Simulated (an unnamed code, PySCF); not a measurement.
Reaction (SMILES): [O+]#[Si-] (SiO) + 3 [H][H] (H2) → O (H2O) + [SiH4] (SiH4)
Structures are relaxed separately at B3LYP-D3(BJ)/def2-TZVP in the unnamed code.

Quantity: energy of full hydrogenation (enthalpy at 298 K, with B3LYP-D3(BJ) rigid-rotor harmonic-oscillator terms from PySCF), in kcal/mol. Valence correlation only, unless marked. No spin-orbit coupling. Non-relativistic. CBS marks a two-point X^-3 extrapolation of the correlation energy; Hartree-Fock from the larger set.

From measured enthalpies of formation at 298 K: -25.0 kcal/mol ([O+]#[Si-] (SiO) -24.6, G2/97 table; [H][H] (H2) 0.0, ATcT 1.112; O (H2O) -57.8, ATcT 1.112; [SiH4] (SiH4) 8.2, G2/97 table). It holds spin-orbit effects, which the calculations lack, and core correlation, which the frozen-core levels lack. This is an older compilation, not checked against later work.

```tsv
level	program	energy of full hydrogenation (kcal/mol)	error against measurement
BP86/def2-TZVPD	PySCF	-24.9	0.1
TPSS-D3(BJ)/def2-TZVPD	PySCF + dftd3	-28.3	-3.3
TPSSh-D3(BJ)/def2-TZVPD	PySCF + dftd3	-32.0	-7.0
RI-MP2/aug-cc-pV(Q+d)Z	unnamed code	-26.0	-1.0
RI-MP2/CBS(def2-TZVPP,def2-QZVPP)	unnamed code	-26.8	-1.8
CCSD/6-31G	unnamed code	-9.7	15.3
CCSD/CBS(cc-pV(T+d)Z,cc-pV(Q+d)Z)	unnamed code	-33.6	-8.6
CCSD(T)/cc-pV(D+d)Z	unnamed code	-28.4	-3.4
CCSDT(Q)/cc-pV(D+d)Z	unnamed code	-27.7	-2.7
CCSD(T)/CBS(def2-TZVPPD,def2-QZVPPD)	unnamed code	-30.3	-5.3
```
